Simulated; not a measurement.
# Telling isomers of AlH3NSi apart by their spectra

These gas-phase data were calculated for one isomer of AlH3NSi at PBE0-D3(BJ)/def2-SVP (harmonic, unscaled wavenumbers; equilibrium rotational constants with average atomic masses):

| Item | Value |
| --- | --- |
| rotational constants | 103.9, 2.892, 2.871 GHz |
| all wavenumbers above 1500 cm⁻¹ | 2246, 2238, 1825 |

Candidates:

(1) `[AlH][N]=[SiH2]`, a doublet
(2) `[AlH][NH][SiH]`, a doublet

Problem. Which structure fits?

Solution. Candidate (1). No mode falls between 3250 and 3800 cm⁻¹, where the N–H stretch of (2) would stand.

The same quantities for all candidates:

|  | rotational constants (GHz) | wavenumbers above 1500 cm⁻¹ | E above the lowest, PBE0-D3(BJ)/def2-SVP (kcal/mol) |
| --- | --- | --- | --- |
| (1) | 103.9, 2.892, 2.871 | 2246, 2238, 1825 | 7.1 |
| (2) | 38.3, 3.456, 3.17 | 3557, 1985, 1823 | 0.0 |

Harmonic stretches to hydrogen usually lie a few per cent above observed fundamentals. Each candidate is one conformer. Open shells are spin-unrestricted. Programs: an electronic-structure code.

Time and hardware: 4 timed runs behind this (inputs of 6 atoms) took 69 s to 1.8 min of wall time each, on one thread of Arm Neoverse N1. The hosts were shared, so the times are rough. The program was a development build.
